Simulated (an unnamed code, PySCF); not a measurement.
Species: sulfur atom, S (charge 0, triplet).

Wanted: ionisation energy (to the quartet state of charge +1; each state is the SCF solution reached for its spin), in eV. Correlated levels leave the core frozen unless marked. UHF or UKS for open shells. Spin-orbit coupling is left out. Non-relativistic. Basis-set limits of correlation are two-point, X^-3; Hartree-Fock from the larger set. [CCSD(T)-MP2]/basis is that difference in the basis named.

| level | program | ionisation energy (eV) |
|---|---|---|
| HF/aug-cc-pVDZ | unnamed code | 9.22 |
| HF/aug-cc-pV(T+d)Z | unnamed code | 9.24 |
| BHLYP/def2-TZVPD | unnamed code | 10.36 |
| M06-2X/def2-TZVPD | PySCF | 10.41 |
| wB97X-V/def2-TZVPD | unnamed code | 10.51 |
| MP2/aug-cc-pV(D+d)Z | unnamed code | 9.78 |
| MP2/CBS(def2-TZVPPD,def2-QZVPPD) | unnamed code | 10.17 |
| RI-MP2/aug-cc-pV(T+d)Z | unnamed code | 10.01 |
| RI-MP2/aug-cc-pVTZ | unnamed code | 10.00 |
| SCS-MP2/def2-SVPD | unnamed code | 9.84 |
| SCS-MP2/aug-cc-pV(T+d)Z | unnamed code | 10.08 |
| SCS-MP2/aug-cc-pVTZ | unnamed code | 10.08 |
| SCS-MP2/aug-cc-pV(Q+d)Z | unnamed code | 10.20 |
| SCS-MP2/def2-QZVPPD | unnamed code | 10.18 |
| CCSD/aug-cc-pVDZ | unnamed code | 9.81 |
| CCSD/def2-SVPD | unnamed code | 9.83 |
| CCSD/aug-cc-pVTZ | unnamed code | 10.11 |
| CCSD(T)/aug-cc-pV(D+d)Z | unnamed code | 9.83 |
| CCSD(T)/aug-cc-pV(Q+d)Z | unnamed code | 10.26 |
| RI-MP2/CBS(def2-TZVPPD,def2-QZVPPD)+[CCSD(T)-MP2]/def2-TZVPPD | unnamed code | 10.31 |
| CCSD(T)/CBS(aug-cc-pV(T+d)Z,aug-cc-pV(Q+d)Z) | unnamed code | 10.34 |

For comparison, minus the highest occupied orbital energy (PySCF): 6.30 eV at BP86/def2-TZVPD, 8.06 eV at MN15/def2-TZVPD, 8.52 eV at M06-2X/def2-TZVPD.

The unnamed code is a quantum-chemistry and plane-wave program.
